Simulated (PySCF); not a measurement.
Ranking problems on computed properties.

Each SMILES stands for a single optimised conformer of the isolated species, non-relativistic unless stated; the electronic structure was computed with PySCF and density fitting.

The conformers computed, where there is a choice (atom-mapped SMILES and torsion angles):
- `[CH3:1][NH:2][C@@H:3]1[CH2:4][C@@H:5]1[CH3:6]`: C1–N2–C3–C4 162°
- `[H]/[N:6]=[CH:5]/[CH2:4][CH2:3][CH2:2][CH3:1]`: C1–C2–C3–C4 178°, C2–C3–C4–C5 -65°, C3–C4–C5–N6 127°
- `[CH2:1]=[CH:2][n:3]1[cH:4][p:5][cH:6][n:7]1`: C1–C2–N3–C4 180°
- `[CH:1]#[C:2][P@@H+:3]([CH3:4])[CH2:5][PH2:6]`: C2–P3–C5–P6 174°, H–P6–C5–P3 -169°, H–P6–C5–P3 97°

The conformers of `FC1=C(F)[C@@H]2C[C@@H]2[C@H]1F` aren't listed.

Problem. Rank by lowest triplet excitation (Tamm–Dancoff), highest first (TDA wB97X-D/def2-SVPD at GFN2-xTB geometries).
A. `[H]/N=C/CCCC`
B. `CN[C@@H]1C[C@@H]1C`
C. `Cc1cccc([SiH3])p1`
D. `C#C[P@@H+](C)CP`
E. `FC1=C(F)[C@@H]2C[C@@H]2[C@H]1F`
F. `C=Cn1cpcn1`
G. `C1CCNCC1`

Solution. B (6.29 eV), G (6.10 eV), D (4.98 eV), A (4.54 eV), E (4.35 eV), F (3.53 eV), C (3.18 eV).

Problem. Rank by lowest singlet excitation, highest first (TDDFT wB97X-D/def2-SVPD at GFN2-xTB geometries).
A. `C(C/C=N/[H])CC`
B. `Cc1cccc([SiH3])p1`
C. `FC1=C(F)[C@@H]2C[C@@H]2[C@H]1F`
D. `C1CCNCC1`
E. `CN[C@H]1[C@H](C1)C`

Solution. C (6.57 eV), E (6.45 eV), D (6.24 eV), A (5.30 eV), B (4.66 eV).

Problem. Give the two extremes of that set as wavelengths.

Solution. `Cc1cccc([SiH3])p1`: 266 nm; `FC1=C(F)[C@@H]2C[C@@H]2[C@H]1F`: 189 nm.

Problem. Rank by static isotropic polarisability, lowest first (wB97X-D/def2-SVPD at GFN2-xTB geometries).
A. `[C@H]1(C)C[C@H]1NC`
B. `Cc1cccc([SiH3])p1`
C. `C1CCNCC1`
D. `C(C)CC/C=N/[H]`
E. `n1(cpcn1)C=C`

Solution. C (65.4 au), A (67.5 au), D (69.3 au), E (87.5 au), B (121.7 au).

Problem. By how much do the two ends of that ranking differ?

Solution. By 56.3 au, between `Cc1cccc([SiH3])p1` and `C1CCNCC1`.

Problem. Rank by dipole moment, highest first (wB97X-D/def2-SVPD at GFN2-xTB geometries).
A. `[H]/N=C/CCCC`
B. `C=Cn1cpcn1`
C. `C1CCNCC1`
D. `CN[C@@H]1C[C@@H]1C`

Solution. B (2.04 D), A (1.88 D), C (1.27 D), D (0.96 D).

Problem. By how much do the two ends of that ranking differ?

Solution. By 1.08 D, between `C=Cn1cpcn1` and `CN[C@@H]1C[C@@H]1C`.

Problem. Rank by smallest rotational constant, highest first (PBE0-D3(BJ)/def2-SVP).
A. `O=CCl`
B. `S=[As]([O-])([S-])[O-]`
C. `F[C@H]1CSc2ccccc21`
D. `F[BH-]1[NH2+][BH2-][NH2+]1`
E. `[Se]=C=[Se]`
F. `[CH2]F` [radical]

Solution. F (28.227 GHz), A (5.694 GHz), D (3.382 GHz), B (1.461 GHz), E (1.106 GHz), C (0.711 GHz).

Problem. Give the two extremes of that set in cm⁻¹.

Solution. `F[C@H]1CSc2ccccc21`: 0.0237 cm⁻¹; `[CH2]F` [doublet state]: 0.9415 cm⁻¹.

Problem. Rank by HOMO energy, highest first (wB97X-D/def2-SVPD at GFN2-xTB geometries).
A. `C#C[P@@H+](C)CP`
B. `C(C)CC/C=N/[H]`
C. `C1CCNCC1`
D. `C=Cn1cpcn1`
E. `CC1=PC([SiH3])=CC=C1`

Solution. C (-8.06 eV), D (-8.52 eV), E (-8.71 eV), B (-9.29 eV), A (-13.79 eV).

Wall time of the runs: PBE0-D3(BJ)/def2-SVP geometry optimisation (6 runs, 3 to 17 atoms), 4.2 s to 2.1 min each; TDDFT wB97X-D/def2-SVPD (7 runs, 12 to 17 atoms), 24 s to 1.9 min each. They ran on one thread of various Arm Neoverse and Intel Xeon processors (where recorded). Each time covers all that its run computed. Some hosts were shared, so the times are rough.
